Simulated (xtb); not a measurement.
xtb input:

```bash
xtb mol.xyz --gfn 2 --ohess tight --chrg 0 --uhf 1
```
mol.xyz:
```
9

C      0.74888853     1.76043143    -0.03923298
C      0.75642106     0.38251689    -0.01279154
C     -0.42582827    -0.38614443     0.03629715
C     -0.43673758    -1.77944354    -0.03489353
H      1.73709816     2.33874676    -0.01375645
H     -0.12168624     2.33673798    -0.01159236
H     -1.41540586     0.15610180    -0.00211957
H      0.46701779    -2.34360525     0.00387702
H     -1.34950550    -2.33728619     0.01062646
```

Question: Which total energy does the run end on?

Answer: -10.97149 Eh (GFN2-xTB).
